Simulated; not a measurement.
A run for the program: R-PBE/def2-TZVPPD on hydrogen isocyanide (SMILES [C-]#[NH+]). Files ending in .json are basis or fitting sets from the Basis Set Exchange.

Input:
```yaml
crystal:
  periodic: [false, false, false]
  atoms:
    - {symbol: C, position_ang: [0.14902846, 0.16358149, 3.07874183]}
    - {symbol: N, position_ang: [0.24920382, 0.10131520, 4.23130921]}
    - {symbol: H, position_ang: [0.33563139, 0.04763784, 5.22473175]}
basis:
  gaussian:
    orbitals: def2-TZVPPD.json
hamiltonian:
  xc: {name: PBE}
scf: {lower_state_search: off}
```

The log:

```
Functional definition: PBE
[...]
these checks for a lower state are left out or cut short: stability, starts, cluster_reference, orbital_swaps, neighbouring_geometries, increment
integrals: 0.01 GiB planned
412 factors; their error is unknown
mean field: 0.16 GiB planned
mean field evaluation 1: about -2534.5842 eV, gradient 5.1e1 eV
mean field evaluation 2: about -2526.2591 eV, gradient 7.8e1 eV
mean field evaluation 4: about -2539.4308 eV, gradient 4.0e0 eV
mean field evaluation 8: about -2539.4649 eV, gradient 2.8e-2 eV
mean field evaluation 16: about -2539.4649 eV, gradient 7.2e-6 eV
mean field -2539.46488017 eV, -93.3236130353 hartree, gradient 7.2e-6 eV, S^2 0.000000; 0 other end points of the search recorded, 0 dependent functions left out
reference -2539.46491162 eV, -93.3236141909 hartree; 7, 7 occupied and 84, 84 virtual orbitals, 412 factors
Total energy: -2539.46491162 eV, -93.3236141909 hartree
Checks for a lower state left out: stability, starts, cluster_reference, orbital_swaps, neighbouring_geometries, increment
```

The calculation finished and met its thresholds.

Cost: very roughly 0.26 core-seconds.
